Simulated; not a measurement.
Spectroscopic constants of CH, multiplicity 4 (not the ground state: that is measured with 2S+1 = 2).

The constants come from a fifth-degree fit in 1/R (seven points, main isotopes). Runs in def2 and cc sets follow the lowest solution found near the PBE0 minimum.

Programs: an electronic-structure code.

Energies at PBE/def2-TZVPP:

```csv
R (Å),E (hartree)
1.012938,-38.40268262
1.040168,-38.40551418
1.065219,-38.40704330
1.093537,-38.40770995
1.121856,-38.40741783
1.154532,-38.40608747
1.192653,-38.40344529
```

**Question.** With a reduced mass of 0.9297 u, find the minimum, the force constant and the constants.

**Answer.** A fifth-degree polynomial in 1/R puts the minimum at r_e = 1.0983 Å with force constant 505 N/m. Then ω_e = (1/2πc)√(k/μ) = 3037 cm⁻¹ and B_e = h/(8π²cμr_e²) = 15.03 cm⁻¹; the cubic and quartic terms give α_e = 0.54 and ω_e x_e = 70 cm⁻¹.
